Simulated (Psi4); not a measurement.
# B2PLYP/jun-cc-pVTZ (density fitting, density fitting for correlation, sweep point 8) run of SO2 (sulfur dioxide)

Aim: the vertical ionisation energy of SO2 (sulfur dioxide) at B2PLYP/jun-cc-pVTZ (density fitting, density fitting for correlation, sweep point 8), from 2 runs. 

The calculation is run with Psi4 1.11.

## 1. The molecule

SO2 has 3 atoms, charge 0, and is taken as a singlet. As SMILES, `O=S=O`. The shape is that of a PBE0-D4/def2-TZVP optimisation.

Bond lengths: O1–S2 1.431 Å, S2–O3 1.431 Å. Angles: O1–S2–O3 118.9°.

## 2. The energy at B2PLYP/jun-cc-pVTZ (density fitting, density fitting for correlation, sweep point 8)

File job.in:

```
memory 1600 mb

molecule {
  0 1
  O     -1.84138693     1.22057410    -0.86834805
  S      0.50931899     0.67535032     0.35298194
  O      1.33206795    -1.89592443     0.51536611
  units au
  symmetry c1
}

set puream true
set scf_type df
set dft_radial_points 99
set dft_spherical_points 590
set num_frozen_docc 7

result, w = energy("b2plyp/jun-cc-pVTZ", return_wfn=True)
print_variables()
```

Launch:

```sh
psi4 -i job.in -o job.out -n 1
```

job.out, shortened:

```text
[...]
  Running in c1 symmetry.
[...]
  Nuclear repulsion =  108.393821819493866
[...]
  Multiplicity = 1
[...]
  Nalpha       = 16
  Nbeta        = 16
[...]
    Number of basis functions: 121
[...]
   @DF-RKS iter   1:  -548.07863351001458    4.63622e-02   5.98270e-03 ADIIS/DIIS
[...]
   @DF-RKS iter   8:  -548.26428739637015   -1.55894e-08   2.68504e-07 DIIS
[...]
    Orbital Energies [Eh]
    ---------------------
    Doubly Occupied:
       1A    -90.381760     2A    -19.794483     3A    -19.794463
       4A     -8.551615     5A     -6.398958     6A     -6.397271
       7A     -6.393811     8A     -1.306310     9A     -1.207033
      10A     -0.740750    11A     -0.586540    12A     -0.584381
      13A     -0.574686    14A     -0.443449    15A     -0.443077
      16A     -0.407351
[...]
  @DF-RKS Final Energy:  -548.26428739637015
   => Energetics <=
    Nuclear Repulsion Energy =            108.3938218194938656
    One-Electron Energy =                -970.6473747127635079
    Two-Electron Energy =                 334.4645642917641339
    DFT Exchange-Correlation Energy =     -20.4752987948645853
    Empirical Dispersion Energy =           0.0000000000000000
    VV10 Nonlocal Energy =                  0.0000000000000000
    Total Energy =                       -548.2642873963700367
[...]
 Multipole Moments:
 ------------------------------------------------------------------------------------
     Multipole            Electronic (a.u.)      Nuclear  (a.u.)        Total (a.u.)
 ------------------------------------------------------------------------------------
 L = 1.  Multiply by 2.5417464519 to convert [e a0] to [Debye]
 Dipole X            :          0.4925674            0.0041056            0.4966729
 Dipole Y            :          0.5424965            0.0045215            0.5470180
 Dipole Z            :         -0.0000000           -0.0000000           -0.0000000
 Magnitude           :                                                    0.7388590
[...]
```

It took 10 s on 1 thread of Intel Xeon at 2.70GHz, shared host; peak memory 0.88 GiB.

## 3. The doublet cation

File o2s.dat:

```
memory 1600 mb

molecule geom {
  1 2
  O     -1.84138693     1.22057410    -0.86834805
  S      0.50931899     0.67535032     0.35298194
  O      1.33206795    -1.89592443     0.51536611
  units au
  symmetry c1
}

set globals {
  reference            uks
  puream               true
  scf_type             df
  dft_radial_points    99
  dft_spherical_points 590
  num_frozen_docc      7
  maxiter              100
}

energy('b2plyp/jun-cc-pVTZ')
print_variables()
```

Launch:

```sh
psi4 o2s.dat o2s.out -n 1
```

o2s.out, shortened:

```text
[...]
  Running in c1 symmetry.
[...]
  Nuclear repulsion =  108.393821819493866
[...]
  Multiplicity = 2
[...]
  Nalpha       = 16
  Nbeta        = 15
[...]
    Number of basis functions: 121
[...]
   @DF-UKS iter   1:  -547.59918420755969    5.25811e-01   5.67070e-03 DIIS/ADIIS
[...]
   @DF-UKS iter  11:  -547.81137570931571   -6.55325e-08   5.79378e-07 DIIS
[...]
   @S^2 Observed:                7.776894795E-01
[...]
    Orbital Energies [Eh]
    ---------------------
    Alpha Occupied:
       1A    -90.735038     2A    -20.162766     3A    -20.162747
       4A     -8.904435     5A     -6.750800     6A     -6.750670
       7A     -6.747133     8A     -1.656248     9A     -1.562152
      10A     -1.085568    11A     -0.936555    12A     -0.919464
      13A     -0.898073    14A     -0.786846    15A     -0.775553
      16A     -0.775116
    Alpha Virtual:
      17A     -0.398059    18A     -0.207336    19A     -0.179717
      20A     -0.138985    21A     -0.106418    22A     -0.087678
      23A     -0.069772    24A     -0.034265    25A     -0.031555
[...]
  @DF-UKS Final Energy:  -547.81137570931571
   => Energetics <=
    Nuclear Repulsion Energy =            108.3938218194938656
    One-Electron Energy =                -959.8004754510645853
    Two-Electron Energy =                 323.8816816122316595
    DFT Exchange-Correlation Energy =     -20.2864036899765701
    Empirical Dispersion Energy =           0.0000000000000000
    VV10 Nonlocal Energy =                  0.0000000000000000
    Total Energy =                       -547.8113757093157119
[...]
 Multipole Moments:
 ------------------------------------------------------------------------------------
     Multipole            Electronic (a.u.)      Nuclear  (a.u.)        Total (a.u.)
 ------------------------------------------------------------------------------------
 L = 1.  Multiply by 2.5417464519 to convert [e a0] to [Debye]
 Dipole X            :          0.4996461            0.0041056            0.5037516
 Dipole Y            :          0.5502554            0.0045215            0.5547769
 Dipole Z            :         -0.0000000           -0.0000000           -0.0000000
 Magnitude           :                                                    0.7493618
[...]
```

Run time: 16 s. Hardware: 1 thread of Intel Xeon at 2.70GHz, shared host; peak memory 0.88 GiB.

## 4. Summary of results

Level: B2PLYP/jun-cc-pVTZ (density fitting, density fitting for correlation, sweep point 8), 7 core orbitals frozen.

| quantity | value |
| --- | --- |
| singlet SO2: total energy | -548.48666 Eh |
| singlet SO2: HOMO energy (SCF part's orbitals) | -11.08 eV |
| singlet SO2: LUMO energy (SCF part's orbitals) | -2.16 eV |
| singlet SO2: HOMO–LUMO gap (SCF part's orbitals) | 8.93 eV |
| doublet cation: total energy | -548.03445 Eh |
| doublet cation: HOMO energy (SCF part's orbitals) (highest over α and β) | -19.79 eV |
| doublet cation: LUMO energy (SCF part's orbitals) (lowest over α and β) | -13.59 eV |
| doublet cation: ⟨S²⟩ | 0.778 |
| vertical ionisation energy (to the doublet cation) | 12.305 eV |

In words: The vertical ionisation energy comes to 12.31 eV (284 kcal/mol). −ε(HOMO) before ionisation, 11.08 eV, is 1.22 eV below this ionisation energy.
